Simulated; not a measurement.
# C2O2: geometry and frequencies at several levels

The task, for C2O2: geometry and frequencies at several levels.

Computed with an electronic-structure code (the levels named in each step, unless a step's input says otherwise).

## Step 1: Starting point

Bond lengths: C1–O2 1.127 Å, C3–O4 1.128 Å.

As a file:

```xyz
4

C    -1.7917    0.7386   -1.0435
O    -0.9531    0.6898   -0.2917
C     0.7254   -0.9376    0.7515
O     1.7535   -0.5404    0.5109
```

## Step 2: A rough first relaxation, PBE-D4/def2-SVP

This run stands in another session on the same molecule. It ended at:

```xyz
4

C    -2.0886    0.8714   -1.0038
O    -1.0252    0.8143   -0.5910
C     0.9609   -1.1888    0.8515
O     1.8871   -0.5464    0.6705
```

## Step 3: Relaxation, HF/STO-3G

input.yaml

```yaml
crystal:
  periodic: [false, false, false]
  atoms:
    - { symbol: C, position_ang: [-2.08857008, 0.87136646, -1.00375887] }
    - { symbol: O, position_ang: [-1.025229, 0.81425999, -0.59102213] }
    - { symbol: C, position_ang: [0.96086623, -1.18877882, 0.85145112] }
    - { symbol: O, position_ang: [1.88710286, -0.54643762, 0.67053989] }
basis:
  gaussian: { orbitals: STO-3G }
hamiltonian:
  xc: hf
relax:
  f_tol: 0.002
  max_steps: 150
```

Run with:

```console
$ dft run input.yaml --threads 2 --pin off --max-ram 5120MiB --backend cpu --events-out ev --progress --plain --runs-dir out
```

What it wrote, shortened:

```text
Warning: RAYON_NUM_THREADS=2 ignored (pool sized by the plan → 2); use --threads N
[...]
Functional definition: HF
[...]
289 factors; integrals over basis functions are off by at most 2.9e-6 eV
[...]
mean field -6053.20961228 eV, -222.4513502385 hartree, gradient 4.0e-5 eV, S^2 0.000000; 0 other end points of the search recorded, 0 dependent functions left out
[...]
reference -6053.20961228 eV, -222.4513502385 hartree; 14, 14 occupied and 6, 6 virtual orbitals, 289 factors
relax step   1: F+E_penalty+E_count = -6053.20961228 eV  Δ(F+E_penalty+E_count) = +0.000e0 eV  max|allowed force component| = 5.219e-1 eV/Å  Δτ_max = 0.0000 Å  (29 SCF iters, accepted)
[...]
289 factors; integrals over basis functions are off by at most 3.7e-6 eV
[...]
mean field -6053.21314855 eV, -222.4514801938 hartree, gradient 1.1e-5 eV, S^2 0.000000; 1 other end points of the search recorded, 0 dependent functions left out
[...]
reference -6053.21314855 eV, -222.4514801938 hartree; 14, 14 occupied and 6, 6 virtual orbitals, 289 factors
Total energy: -6053.21314855 eV, -222.4514801938 hartree
Atom 0 at    -2.044144     0.930470    -0.963020 Å, force     0.001487    -0.000333     0.000514 eV/Å
Atom 1 at    -0.987795     0.683749    -0.594453 Å, force    -0.001496     0.000327    -0.000513 eV/Å
Atom 2 at     0.932810    -1.176416     0.823708 Å, force     0.000281     0.000228    -0.000058 eV/Å
Atom 3 at     1.833299    -0.487393     0.660975 Å, force    -0.000272    -0.000222     0.000058 eV/Å
Dipole moment:     0.035182     0.014224     0.000376 e Å
```

Wall time 1.8 s (2 threads of AMD EPYC 9R45 (Zen 5), shared host); peak memory 0.092 GiB.

Step by step:

```
step  energy from step 1 (eV)  largest force component (eV/Å)
   1                   0.0000                          0.5219
   2                   0.0145                          1.3664
   3                  -0.0023                          0.4295
   4                  -0.0028                          0.1801
   5                  -0.0031                          0.0474
   6                  -0.0032                          0.0851
   7                  -0.0034                          0.0017
   8                  -0.0032                          0.2615
   9                  -0.0035                          0.0733
  10                  -0.0035                          0.0570
  11                  -0.0035                          0.0180
  12                  -0.0035                          0.0176
  13                  -0.0035                          0.0470
  14                  -0.0035                          0.0080
  15                  -0.0035                          0.0234
  16                  -0.0035                          0.0115
  17                  -0.0035                          0.0026
  18                  -0.0035                          0.0014
  19                  -0.0035                          0.0064
  20                  -0.0035                          0.0015
```

Step 1 is the start. Steps 2, 8, 13 were tried and not accepted.

Before: Bond lengths: C1–O2 1.142 Å, C3–O4 1.142 Å.

After: Bond lengths: C1–O2 1.146 Å, C3–O4 1.145 Å.

## Step 4: Frequencies, HF/STO-3G

input.yaml

```yaml
crystal:
  periodic: [false, false, false]
  atoms:
    - { symbol: C, position_ang: [-2.04414441, 0.93046992, -0.96302014] }
    - { symbol: O, position_ang: [-0.98779463, 0.68374909, -0.59445261] }
    - { symbol: C, position_ang: [0.93280968, -1.17641609, 0.82370791] }
    - { symbol: O, position_ang: [1.83329937, -0.48739291, 0.66097485] }
basis:
  gaussian: { orbitals: STO-3G }
hamiltonian:
  xc: hf
phonons: {}
```

Run with:

```console
$ dft run input.yaml --threads 2 --pin off --max-ram 5120MiB --backend cpu --events-out ev --progress --plain --runs-dir out
```

What it wrote, shortened:

```text
Warning: RAYON_NUM_THREADS=2 ignored (pool sized by the plan → 2); use --threads N
[...]
[... 1 set-up line as earlier in the session ...]
[...]
289 factors; integrals over basis functions are off by at most 3.7e-6 eV
[...]
mean field -6053.21314866 eV, -222.4514801979 hartree, gradient 4.3e-5 eV, S^2 0.000000; 0 other end points of the search recorded, 0 dependent functions left out
[...]
reference -6053.21314866 eV, -222.4514801979 hartree; 14, 14 occupied and 6, 6 virtual orbitals, 289 factors
[...]
Atom 0 at    -2.044144     0.930470    -0.963020 Å, force     0.001484    -0.000334     0.000514 eV/Å
Atom 1 at    -0.987795     0.683749    -0.594453 Å, force    -0.001493     0.000327    -0.000513 eV/Å
Atom 2 at     0.932810    -1.176416     0.823708 Å, force     0.000277     0.000227    -0.000059 eV/Å
Atom 3 at     1.833299    -0.487393     0.660975 Å, force    -0.000269    -0.000220     0.000058 eV/Å
Dipole moment:     0.035181     0.014224     0.000376 e Å
Vibrations: 18.32 32.49 45.74 93.03 2460.07 2462.30 cm⁻¹, zero-point energy 0.316900 eV
```

Run time: 1.8 s. Hardware: 2 threads of AMD EPYC 9R45 (Zen 5), shared host; peak memory 0.087 GiB.

Harmonic frequencies (cm⁻¹; negative: imaginary): 18, 32, 46, 93, 2460, 2462.

## Step 5: Relaxation, HF/6-31G*

input.yaml

```yaml
crystal:
  periodic: [false, false, false]
  atoms:
    - { symbol: C, position_ang: [-2.08857008, 0.87136646, -1.00375887] }
    - { symbol: O, position_ang: [-1.025229, 0.81425999, -0.59102213] }
    - { symbol: C, position_ang: [0.96086623, -1.18877882, 0.85145112] }
    - { symbol: O, position_ang: [1.88710286, -0.54643762, 0.67053989] }
basis:
  gaussian: { orbitals: "6-31G*" }
hamiltonian:
  xc: hf
relax:
  f_tol: 0.002
  max_steps: 150
```

Run with:

```console
$ dft run input.yaml --threads 2 --pin off --max-ram 5120MiB --backend cpu --events-out ev --progress --plain --runs-dir out
```

What it wrote:

```text
Warning: RAYON_NUM_THREADS=2 ignored (pool sized by the plan → 2); use --threads N
The last accepted step is kept in <dir> (removed where the run ends without a failure and the disk answers)
Engine: dft, x86_64-unknown-linux-gnu
[... 1 set-up line as earlier in the session ...]
  exchange = exact_x
  correlation = 0
593 factors; integrals over basis functions are off by at most 1.5e-4 eV
mean field evaluation 1: about -6132.9963 eV, gradient 3.6e1 eV
mean field evaluation 2: about -6132.9973 eV, gradient 3.6e1 eV
mean field evaluation 4: about -6135.3868 eV, gradient 2.3e0 eV
mean field evaluation 8: about -6135.4030 eV, gradient 1.5e-4 eV
mean field -6135.40304683 eV, -225.4719032456 hartree, gradient 2.2e-5 eV, S^2 0.000000; 0 other end points of the search recorded, 0 dependent functions left out
the calculation of the forces begins
reference -6135.40304683 eV, -225.4719032456 hartree; 14, 14 occupied and 46, 46 virtual orbitals, 593 factors
relax step   1: F+E_penalty+E_count = -6135.40304683 eV  Δ(F+E_penalty+E_count) = +0.000e0 eV  max|allowed force component| = 3.578e0 eV/Å  Δτ_max = 0.0000 Å  (28 SCF iters, accepted)
these checks for a lower state are left out or cut short: starts, cluster_reference, orbital_swaps, neighbouring_geometries, increment
593 factors; integrals over basis functions are off by at most 1.2e-4 eV
mean field evaluation 16: about -6135.5160 eV, gradient 1.6e-5 eV
mean field -6135.51597723 eV, -225.4760533610 hartree, gradient 2.7e-5 eV, S^2 0.000000; 0 other end points of the search recorded, 0 dependent functions left out
the calculation of the forces begins
reference -6135.51597723 eV, -225.4760533610 hartree; 14, 14 occupied and 46, 46 virtual orbitals, 593 factors
relax step   2: F+E_penalty+E_count = -6135.51597723 eV  Δ(F+E_penalty+E_count) = -1.129e-1 eV  max|allowed force component| = 4.459e-1 eV/Å  Δτ_max = 0.1911 Å  (29 SCF iters, accepted)
these checks for a lower state are left out or cut short: starts, cluster_reference, orbital_swaps, neighbouring_geometries, increment
593 factors; integrals over basis functions are off by at most 1.3e-4 eV
mean field -6135.42091674 eV, -225.4725599525 hartree, gradient 2.1e-5 eV, S^2 0.000000; 0 other end points of the search recorded, 0 dependent functions left out
the calculation of the forces begins
reference -6135.42091674 eV, -225.4725599525 hartree; 14, 14 occupied and 46, 46 virtual orbitals, 593 factors
relax step   3: F+E_penalty+E_count = -6135.42091674 eV  Δ(F+E_penalty+E_count) = +9.506e-2 eV  max|allowed force component| = 4.222e0 eV/Å  Δτ_max = 0.1518 Å  (31 SCF iters, rejected (line search))
[... from here on, the SCF cycles and remarks between the steps are left out ...]
relax step   4: F+E_penalty+E_count = -6135.51812360 eV  Δ(F+E_penalty+E_count) = -2.146e-3 eV  max|allowed force component| = 1.937e-2 eV/Å  Δτ_max = 0.0354 Å  (26 SCF iters, accepted)
relax step   5: F+E_penalty+E_count = -6135.51833715 eV  Δ(F+E_penalty+E_count) = -2.136e-4 eV  max|allowed force component| = 1.091e-1 eV/Å  Δτ_max = 0.0229 Å  (23 SCF iters, accepted)
relax step   6: F+E_penalty+E_count = -6135.51110078 eV  Δ(F+E_penalty+E_count) = +7.236e-3 eV  max|allowed force component| = 9.348e-1 eV/Å  Δτ_max = 0.0865 Å  (28 SCF iters, rejected (line search))
relax step   7: F+E_penalty+E_count = -6135.51847948 eV  Δ(F+E_penalty+E_count) = -1.423e-4 eV  max|allowed force component| = 7.181e-2 eV/Å  Δτ_max = 0.0103 Å  (23 SCF iters, accepted)
relax step   8: F+E_penalty+E_count = -6135.51716316 eV  Δ(F+E_penalty+E_count) = +1.316e-3 eV  max|allowed force component| = 5.519e-1 eV/Å  Δτ_max = 0.0733 Å  (29 SCF iters, rejected (line search))
relax step   9: F+E_penalty+E_count = -6135.51865233 eV  Δ(F+E_penalty+E_count) = -1.729e-4 eV  max|allowed force component| = 1.682e-3 eV/Å  Δτ_max = 0.0210 Å  (23 SCF iters, accepted)
relax step  10: F+E_penalty+E_count = -6135.51862049 eV  Δ(F+E_penalty+E_count) = +3.184e-5 eV  max|allowed force component| = 1.844e-1 eV/Å  Δτ_max = 0.0367 Å  (23 SCF iters, rejected (line search))
relax step  11: F+E_penalty+E_count = -6135.51872192 eV  Δ(F+E_penalty+E_count) = -6.959e-5 eV  max|allowed force component| = 4.575e-2 eV/Å  Δτ_max = 0.0179 Å  (23 SCF iters, accepted)
relax step  12: F+E_penalty+E_count = -6135.51876725 eV  Δ(F+E_penalty+E_count) = -4.533e-5 eV  max|allowed force component| = 6.721e-2 eV/Å  Δτ_max = 0.0183 Å  (23 SCF iters, accepted)
relax step  13: F+E_penalty+E_count = -6135.51880390 eV  Δ(F+E_penalty+E_count) = -3.666e-5 eV  max|allowed force component| = 5.179e-2 eV/Å  Δτ_max = 0.0121 Å  (23 SCF iters, accepted)
relax step  14: F+E_penalty+E_count = -6135.51883650 eV  Δ(F+E_penalty+E_count) = -3.260e-5 eV  max|allowed force component| = 5.027e-2 eV/Å  Δτ_max = 0.0141 Å  (23 SCF iters, accepted)
relax step  15: F+E_penalty+E_count = -6135.51885212 eV  Δ(F+E_penalty+E_count) = -1.562e-5 eV  max|allowed force component| = 9.133e-2 eV/Å  Δτ_max = 0.0162 Å  (23 SCF iters, accepted)
relax step  16: F+E_penalty+E_count = -6135.51889747 eV  Δ(F+E_penalty+E_count) = -4.535e-5 eV  max|allowed force component| = 5.380e-2 eV/Å  Δτ_max = 0.0119 Å  (23 SCF iters, accepted)
relax step  17: F+E_penalty+E_count = -6135.51893229 eV  Δ(F+E_penalty+E_count) = -3.482e-5 eV  max|allowed force component| = 3.866e-2 eV/Å  Δτ_max = 0.0150 Å  (22 SCF iters, accepted)
relax step  18: F+E_penalty+E_count = -6135.51897192 eV  Δ(F+E_penalty+E_count) = -3.963e-5 eV  max|allowed force component| = 3.861e-2 eV/Å  Δτ_max = 0.0144 Å  (23 SCF iters, accepted)
relax step  19: F+E_penalty+E_count = -6135.51895818 eV  Δ(F+E_penalty+E_count) = +1.374e-5 eV  max|allowed force component| = 1.351e-1 eV/Å  Δτ_max = 0.0229 Å  (23 SCF iters, rejected (line search))
relax step  20: F+E_penalty+E_count = -6135.51899569 eV  Δ(F+E_penalty+E_count) = -2.377e-5 eV  max|allowed force component| = 2.336e-2 eV/Å  Δτ_max = 0.0082 Å  (23 SCF iters, accepted)
relax step  21: F+E_penalty+E_count = -6135.51900363 eV  Δ(F+E_penalty+E_count) = -7.939e-6 eV  max|allowed force component| = 1.977e-2 eV/Å  Δτ_max = 0.0028 Å  (23 SCF iters, accepted)
relax step  22: F+E_penalty+E_count = -6135.51903447 eV  Δ(F+E_penalty+E_count) = -3.084e-5 eV  max|allowed force component| = 8.832e-2 eV/Å  Δτ_max = 0.0227 Å  (23 SCF iters, accepted)
relax step  23: F+E_penalty+E_count = -6135.51907605 eV  Δ(F+E_penalty+E_count) = -4.158e-5 eV  max|allowed force component| = 3.726e-2 eV/Å  Δτ_max = 0.0050 Å  (23 SCF iters, accepted)
relax step  24: F+E_penalty+E_count = -6135.51909646 eV  Δ(F+E_penalty+E_count) = -2.041e-5 eV  max|allowed force component| = 8.937e-2 eV/Å  Δτ_max = 0.0188 Å  (22 SCF iters, accepted)
relax step  25: F+E_penalty+E_count = -6135.51915789 eV  Δ(F+E_penalty+E_count) = -6.143e-5 eV  max|allowed force component| = 5.176e-2 eV/Å  Δτ_max = 0.0121 Å  (23 SCF iters, accepted)
relax step  26: F+E_penalty+E_count = -6135.51920484 eV  Δ(F+E_penalty+E_count) = -4.694e-5 eV  max|allowed force component| = 3.041e-2 eV/Å  Δτ_max = 0.0129 Å  (23 SCF iters, accepted)
relax step  27: F+E_penalty+E_count = -6135.51898066 eV  Δ(F+E_penalty+E_count) = +2.242e-4 eV  max|allowed force component| = 2.484e-1 eV/Å  Δτ_max = 0.0375 Å  (24 SCF iters, rejected (line search))
relax step  28: F+E_penalty+E_count = -6135.51924172 eV  Δ(F+E_penalty+E_count) = -3.688e-5 eV  max|allowed force component| = 5.973e-2 eV/Å  Δτ_max = 0.0180 Å  (23 SCF iters, accepted)
relax step  29: F+E_penalty+E_count = -6135.51926558 eV  Δ(F+E_penalty+E_count) = -2.386e-5 eV  max|allowed force component| = 9.469e-2 eV/Å  Δτ_max = 0.0182 Å  (22 SCF iters, accepted)
relax step  30: F+E_penalty+E_count = -6135.51934026 eV  Δ(F+E_penalty+E_count) = -7.469e-5 eV  max|allowed force component| = 4.089e-2 eV/Å  Δτ_max = 0.0132 Å  (23 SCF iters, accepted)
relax step  31: F+E_penalty+E_count = -6135.51939705 eV  Δ(F+E_penalty+E_count) = -5.679e-5 eV  max|allowed force component| = 1.823e-3 eV/Å  Δτ_max = 0.0152 Å  (23 SCF iters, accepted)
relax step  32: F+E_penalty+E_count = -6135.51943275 eV  Δ(F+E_penalty+E_count) = -3.570e-5 eV  max|allowed force component| = 4.385e-2 eV/Å  Δτ_max = 0.0139 Å  (23 SCF iters, accepted)
relax step  33: F+E_penalty+E_count = -6135.51939918 eV  Δ(F+E_penalty+E_count) = +3.358e-5 eV  max|allowed force component| = 1.350e-1 eV/Å  Δτ_max = 0.0242 Å  (23 SCF iters, rejected (line search))
relax step  34: F+E_penalty+E_count = -6135.51948254 eV  Δ(F+E_penalty+E_count) = -4.978e-5 eV  max|allowed force component| = 7.453e-3 eV/Å  Δτ_max = 0.0121 Å  (23 SCF iters, accepted)
relax step  35: F+E_penalty+E_count = -6135.51871432 eV  Δ(F+E_penalty+E_count) = +7.682e-4 eV  max|allowed force component| = 3.524e-1 eV/Å  Δτ_max = 0.0470 Å  (29 SCF iters, rejected (line search))
relax step  36: F+E_penalty+E_count = -6135.51953262 eV  Δ(F+E_penalty+E_count) = -5.009e-5 eV  max|allowed force component| = 1.118e-3 eV/Å  Δτ_max = 0.0161 Å  (23 SCF iters, accepted)
relax step  37: F+E_penalty+E_count = -6135.51956058 eV  Δ(F+E_penalty+E_count) = -2.796e-5 eV  max|allowed force component| = 7.140e-2 eV/Å  Δτ_max = 0.0189 Å  (22 SCF iters, accepted)
relax step  38: F+E_penalty+E_count = -6135.51961291 eV  Δ(F+E_penalty+E_count) = -5.233e-5 eV  max|allowed force component| = 4.768e-2 eV/Å  Δτ_max = 0.0107 Å  (23 SCF iters, accepted)
relax step  39: F+E_penalty+E_count = -6135.51965290 eV  Δ(F+E_penalty+E_count) = -3.999e-5 eV  max|allowed force component| = 2.174e-3 eV/Å  Δτ_max = 0.0078 Å  (23 SCF iters, accepted)
relax step  40: F+E_penalty+E_count = -6135.51968354 eV  Δ(F+E_penalty+E_count) = -3.064e-5 eV  max|allowed force component| = 6.620e-2 eV/Å  Δτ_max = 0.0251 Å  (23 SCF iters, accepted)
relax step  41: F+E_penalty+E_count = -6135.51973872 eV  Δ(F+E_penalty+E_count) = -5.519e-5 eV  max|allowed force component| = 8.083e-2 eV/Å  Δτ_max = 0.0190 Å  (23 SCF iters, accepted)
relax step  42: F+E_penalty+E_count = -6135.51981720 eV  Δ(F+E_penalty+E_count) = -7.848e-5 eV  max|allowed force component| = 3.235e-2 eV/Å  Δτ_max = 0.0100 Å  (24 SCF iters, accepted)
relax step  43: F+E_penalty+E_count = -6135.51984054 eV  Δ(F+E_penalty+E_count) = -2.334e-5 eV  max|allowed force component| = 7.204e-3 eV/Å  Δτ_max = 0.0044 Å  (22 SCF iters, accepted)
relax step  44: F+E_penalty+E_count = -6135.51989666 eV  Δ(F+E_penalty+E_count) = -5.613e-5 eV  max|allowed force component| = 4.194e-2 eV/Å  Δτ_max = 0.0213 Å  (23 SCF iters, accepted)
relax step  45: F+E_penalty+E_count = -6135.51356896 eV  Δ(F+E_penalty+E_count) = +6.328e-3 eV  max|allowed force component| = 9.655e-1 eV/Å  Δτ_max = 0.0727 Å  (29 SCF iters, rejected (line search))
relax step  46: F+E_penalty+E_count = -6135.51993541 eV  Δ(F+E_penalty+E_count) = -3.875e-5 eV  max|allowed force component| = 1.649e-2 eV/Å  Δτ_max = 0.0064 Å  (23 SCF iters, accepted)
relax step  47: F+E_penalty+E_count = -6135.51968705 eV  Δ(F+E_penalty+E_count) = +2.484e-4 eV  max|allowed force component| = 2.253e-1 eV/Å  Δτ_max = 0.0356 Å  (24 SCF iters, rejected (line search))
relax step  48: F+E_penalty+E_count = -6135.51998679 eV  Δ(F+E_penalty+E_count) = -5.137e-5 eV  max|allowed force component| = 3.708e-2 eV/Å  Δτ_max = 0.0173 Å  (23 SCF iters, accepted)
relax step  49: F+E_penalty+E_count = -6135.51968232 eV  Δ(F+E_penalty+E_count) = +3.045e-4 eV  max|allowed force component| = 2.494e-1 eV/Å  Δτ_max = 0.0342 Å  (24 SCF iters, rejected (line search))
relax step  50: F+E_penalty+E_count = -6135.52000930 eV  Δ(F+E_penalty+E_count) = -2.252e-5 eV  max|allowed force component| = 1.898e-2 eV/Å  Δτ_max = 0.0042 Å  (22 SCF iters, accepted)
relax step  51: F+E_penalty+E_count = -6135.52004885 eV  Δ(F+E_penalty+E_count) = -3.955e-5 eV  max|allowed force component| = 6.908e-2 eV/Å  Δτ_max = 0.0244 Å  (23 SCF iters, accepted)
relax step  52: F+E_penalty+E_count = -6135.52008375 eV  Δ(F+E_penalty+E_count) = -3.490e-5 eV  max|allowed force component| = 1.034e-1 eV/Å  Δτ_max = 0.0212 Å  (22 SCF iters, accepted)
relax step  53: F+E_penalty+E_count = -6135.52020671 eV  Δ(F+E_penalty+E_count) = -1.230e-4 eV  max|allowed force component| = 2.036e-3 eV/Å  Δτ_max = 0.0143 Å  (23 SCF iters, accepted)
relax step  54: F+E_penalty+E_count = -6135.52020650 eV  Δ(F+E_penalty+E_count) = +2.096e-7 eV  max|allowed force component| = 6.856e-2 eV/Å  Δτ_max = 0.0157 Å  (23 SCF iters, rejected (line search))
relax step  55: F+E_penalty+E_count = -6135.52023373 eV  Δ(F+E_penalty+E_count) = -2.701e-5 eV  max|allowed force component| = 4.946e-3 eV/Å  Δτ_max = 0.0077 Å  (23 SCF iters, accepted)
relax step  56: F+E_penalty+E_count = -6135.52002739 eV  Δ(F+E_penalty+E_count) = +2.063e-4 eV  max|allowed force component| = 2.421e-1 eV/Å  Δτ_max = 0.0412 Å  (23 SCF iters, rejected (line search))
these checks for a lower state are left out or cut short: starts, cluster_reference, orbital_swaps, neighbouring_geometries, increment
593 factors; integrals over basis functions are off by at most 1.1e-4 eV
mean field -6135.52028624 eV, -225.4762117144 hartree, gradient 3.1e-5 eV, S^2 0.000000; 0 other end points of the search recorded, 0 dependent functions left out
the calculation of the forces begins
reference -6135.52028624 eV, -225.4762117144 hartree; 14, 14 occupied and 46, 46 virtual orbitals, 593 factors
relax step  57: F+E_penalty+E_count = -6135.52028624 eV  Δ(F+E_penalty+E_count) = -5.252e-5 eV  max|allowed force component| = 1.484e-3 eV/Å  Δτ_max = 0.0153 Å  (23 SCF iters, accepted)
593 factors; integrals over basis functions are off by at most 1.1e-4 eV
mean field -6135.52028624 eV, -225.4762117144 hartree, gradient 3.1e-5 eV, S^2 0.000000; 1 other end points of the search recorded, 0 dependent functions left out
the calculation of the forces begins
reference -6135.52028624 eV, -225.4762117144 hartree; 14, 14 occupied and 46, 46 virtual orbitals, 593 factors
Total energy: -6135.52028624 eV, -225.4762117144 hartree
Atom 0 at    -1.899617     1.267959    -1.116287 Å, force     0.001484     0.000374     0.000105 eV/Å
Atom 1 at    -1.407294     0.443581    -0.551478 Å, force    -0.000844    -0.000950     0.000349 eV/Å
Atom 2 at     1.213000    -1.310068     0.974010 Å, force     0.000173     0.000055     0.000010 eV/Å
Atom 3 at     1.828081    -0.451062     0.620966 Å, force    -0.000813     0.000522    -0.000465 eV/Å
Dipole moment:    -0.064339     0.003598    -0.015433 e Å
```

It took 11 s on 2 threads of AMD EPYC 9R45 (Zen 5), shared host; peak memory 0.11 GiB.

The steps of the relaxation:

| step | E - E(step 1) (eV) | largest force component (eV/Å) |
| --- | --- | --- |
| 1 | 0.0000 | 3.5781 |
| 2 | -0.1129 | 0.4459 |
| 3 | -0.0179 | 4.2224 |
| 4 | -0.1151 | 0.0194 |
| 5 | -0.1153 | 0.1091 |
| 6 | -0.1081 | 0.9348 |
| 7 | -0.1154 | 0.0718 |
| 8 | -0.1141 | 0.5519 |
| 9 | -0.1156 | 0.0017 |
| 10 | -0.1156 | 0.1844 |
| 11 | -0.1157 | 0.0458 |
| 12 | -0.1157 | 0.0672 |
| 13 | -0.1158 | 0.0518 |
| 14 | -0.1158 | 0.0503 |
| 15 | -0.1158 | 0.0913 |
| 16 | -0.1159 | 0.0538 |
| 17 | -0.1159 | 0.0387 |
| 18 | -0.1159 | 0.0386 |
| 19 | -0.1159 | 0.1351 |
| 20 | -0.1159 | 0.0234 |
| 21 | -0.1160 | 0.0198 |
| 22 | -0.1160 | 0.0883 |
| 23 | -0.1160 | 0.0373 |
| 24 | -0.1160 | 0.0894 |
| 25 | -0.1161 | 0.0518 |
| 26 | -0.1162 | 0.0304 |
| 27 | -0.1159 | 0.2484 |
| 28 | -0.1162 | 0.0597 |
| 29 | -0.1162 | 0.0947 |
| 30 | -0.1163 | 0.0409 |
| 31 | -0.1164 | 0.0018 |
| 32 | -0.1164 | 0.0439 |
| 33 | -0.1164 | 0.1350 |
| 34 | -0.1164 | 0.0075 |
| 35 | -0.1157 | 0.3524 |
| 36 | -0.1165 | 0.0011 |
| 37 | -0.1165 | 0.0714 |
| 38 | -0.1166 | 0.0477 |
| 39 | -0.1166 | 0.0022 |
| 40 | -0.1166 | 0.0662 |
| 41 | -0.1167 | 0.0808 |
| 42 | -0.1168 | 0.0324 |
| 43 | -0.1168 | 0.0072 |
| 44 | -0.1169 | 0.0419 |
| 45 | -0.1105 | 0.9655 |
| 46 | -0.1169 | 0.0165 |
| 47 | -0.1166 | 0.2253 |
| 48 | -0.1169 | 0.0371 |
| 49 | -0.1166 | 0.2494 |
| 50 | -0.1170 | 0.0190 |
| 51 | -0.1170 | 0.0691 |
| 52 | -0.1170 | 0.1034 |
| 53 | -0.1172 | 0.0020 |
| 54 | -0.1172 | 0.0686 |
| 55 | -0.1172 | 0.0049 |
| 56 | -0.1170 | 0.2421 |
| 57 | -0.1172 | 0.0015 |

Step 1 is the start. Steps 3, 6, 8, 10, 19, 27, 33, 35 and more were tried and not accepted.

Before: Bond lengths: C1–O2 1.142 Å, C3–O4 1.142 Å.

After: Bond lengths: C1–O2 1.114 Å, C3–O4 1.114 Å.

[end of part 1 of 2]
